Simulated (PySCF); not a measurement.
**CH4 (SMILES C): levels of theory compared**

We compute a comparison of 6 runs (HF/STO-3G, HF/3-21G, PBE0/def2-TZVPP, TPSS/def2-TZVPP, wB97M-V/def2-TZVPP, SCS-MP2/def2-TZVPP) of CH4. Input form: a Python script.

The calculation is run with PySCF 2.14.0.

5 further runs of the same task are left out: 5 set aside as unsound or not needed.

## (1) The molecule

The species is CH4 (5 atoms), meant as a singlet with charge 0. SMILES: `C`. The shape is that of a PBE0-D4/def2-TZVP optimisation.

Bond lengths: C1–H2 1.090 Å, C1–H3 1.090 Å, C1–H4 1.090 Å, C1–H5 1.090 Å. Angles: H2–C1–H3 109.5°, H2–C1–H4 109.5°, H2–C1–H5 109.5°, H3–C1–H4 109.5°, H3–C1–H5 109.5°, H4–C1–H5 109.5°.

## (2) The energy at HF/STO-3G (run 1)

Contents of start.xyz:

```xyz
5

C      0.000000     0.000000     0.000000
H      0.159000    -0.243200     1.050200
H     -1.006700     0.395200    -0.132900
H      0.119700    -0.899500    -0.603300
H      0.728100     0.747400    -0.313900
```

Contents of run.py:

```python
from pyscf import gto, scf

mol = gto.M(
    atom='start.xyz',
    basis='sto-3g',
    max_memory=1860,
    charge=0,
    verbose=3,
)

myscf = scf.RHF(mol)
myscf.conv_tol = 1e-10
myscf.kernel()
if not myscf.converged:
    myscf = myscf.newton().run(myscf.mo_coeff, myscf.mo_occ)

energy = myscf.e_tot
print(f'total energy: {energy:.8f} hartree')
```

The run is started by

```bash
OMP_NUM_THREADS=1 python run.py
```

Standard output:

```text
converged SCF energy = -39.7267161564354
total energy: -39.72671616 hartree
```

It took 0.62 s on 1 thread of Arm Neoverse V1, shared host; peak memory 0.1 GiB.

## (3) A single-point energy at HF/3-21G (run 2)

Contents of mol.xyz:

```xyz
5
CH4
C      0.000000     0.000000     0.000000
H      0.159000    -0.243200     1.050200
H     -1.006700     0.395200    -0.132900
H      0.119700    -0.899500    -0.603300
H      0.728100     0.747400    -0.313900
```

Contents of job.py:

```python
from pyscf import gto

molecule = gto.M(
    atom='mol.xyz',
    verbose=3,
    max_memory=1860,
    charge=0,
    basis='3-21g',
)

calc0 = molecule.RHF()
calc0.conv_tol = 1e-10
calc0.kernel()
if not calc0.converged:
    calc0 = calc0.newton().run(calc0.mo_coeff, calc0.mo_occ)

e_final = calc0.e_tot
print('E = %.10f Eh' % e_final)
```

The run is started by

```bash
OMP_NUM_THREADS=1 python job.py
```

Standard output:

```text
converged SCF energy = -39.9767533180016
E = -39.9767533180 Eh
```

It took 0.76 s on 1 thread of Arm Neoverse V1, shared host; peak memory 0.12 GiB.

## (4) A single-point energy at PBE0/def2-TZVPP (run 3)

Contents of job.py:

```python
# C
from pyscf import gto, dft

mol = gto.M(
    atom='''
C        0.000000       0.000000       0.000000
H        0.159000      -0.243200       1.050200
H       -1.006700       0.395200      -0.132900
H        0.119700      -0.899500      -0.603300
H        0.728100       0.747400      -0.313900
''',
    verbose=3,
    charge=0,
    max_memory=1860,
    basis='def2-tzvpp',
)

myscf = dft.RKS(mol, xc='pbe0')
myscf.conv_tol = 1e-10
myscf.grids.level = 5
myscf.kernel()
if not myscf.converged:
    myscf = myscf.newton().run(myscf.mo_coeff, myscf.mo_occ)

e_final = myscf.e_tot
print('E = %.10f Eh' % e_final)
```

The run is started by

```bash
OMP_NUM_THREADS=1 python job.py
```

Standard output:

```text
converged SCF energy = -40.4754144187205
E = -40.4754144187 Eh
```

Run time: 5.4 s. Hardware: 1 thread of Arm Neoverse V1, shared host; peak memory 0.4 GiB.

Runs 4 to 5 aren't shown in full; the table further down has their settings and results.

## (5) The energy at SCS-MP2/def2-TZVPP (run 6)

Contents of input.py:

```python
# C
from pyscf import gto, scf, mp

molecule = gto.M(
    atom='''
C    0.000000   0.000000   0.000000
H    0.159000  -0.243200   1.050200
H   -1.006700   0.395200  -0.132900
H    0.119700  -0.899500  -0.603300
H    0.728100   0.747400  -0.313900
''',
    basis='def2-tzvpp',
    charge=0,
    verbose=3,
    max_memory=1860,
)

mf = scf.RHF(molecule)
mf.conv_tol = 1e-10
mf.kernel()
if not mf.converged:
    mf = mf.newton().run(mf.mo_coeff, mf.mo_occ)

pt = mp.MP2(mf, frozen=1).run()
e_tot = mf.e_tot + 1.2 * pt.e_corr_os + pt.e_corr_ss / 3
print(f'total energy: {e_tot:.8f} hartree')
```

The run is started by

```bash
OMP_NUM_THREADS=1 python input.py
```

Standard output:

```text
converged SCF energy = -40.2143267869424
E(RMP2) = -40.4120581933614  E_corr = -0.197731406419005
E(SCS-RMP2) = -40.4203133544877  E_corr = -0.205986567545365
total energy: -40.42031335 hartree
```

Run time: 1.5 s. Hardware: 1 thread of Arm Neoverse V1, shared host; peak memory 0.18 GiB.

## (6) All runs side by side

```
run               level  integration grid  nlc grid  energy (Eh)  dipole moment (D) of the reference  HOMO energy (eV)  LUMO energy (eV)  wall time
  1           HF/STO-3G                 –         –   -39.726716                                0.00            -14.09             19.41     0.62 s
  2            HF/3-21G                 –         –   -39.976753                                0.00            -14.78              8.02     0.76 s
  3     PBE0/def2-TZVPP                 5         –   -40.475414                                0.00            -10.98              1.70      5.4 s
  4     TPSS/def2-TZVPP                 5         –   -40.541431                                0.00             -9.64              1.16       13 s
  5  wB97M-V/def2-TZVPP                 5         1   -40.492801                                0.00            -13.40              3.10       23 s
  6  SCS-MP2/def2-TZVPP                 –         –   -40.420313                                0.00            -14.82              4.07      1.5 s
```

## (7) What came out

```
                                         quantity         value
                              run 6: total energy  -40.42031 Eh
      run 6: dipole moment (Hartree–Fock density)        0.00 D
       run 6: HOMO energy (Hartree–Fock orbitals)     -14.82 eV
       run 6: LUMO energy (Hartree–Fock orbitals)       4.07 eV
     run 6: HOMO–LUMO gap (Hartree–Fock orbitals)      18.90 eV
run 6: correlation energy (1 core orbital frozen)    -206.0 mEh
```

In words: Over runs 1, 2, 3, 4, 5 the HOMO–LUMO gap runs from 10.80 eV (TPSS/def2-TZVPP) to 33.50 eV (HF/STO-3G). The two ends differ in method and basis. Totals of different functionals can't be ranked against each other. In run 1 the basis is minimal, so the values are rough. All runs together took 44 s, the longest 23 s.
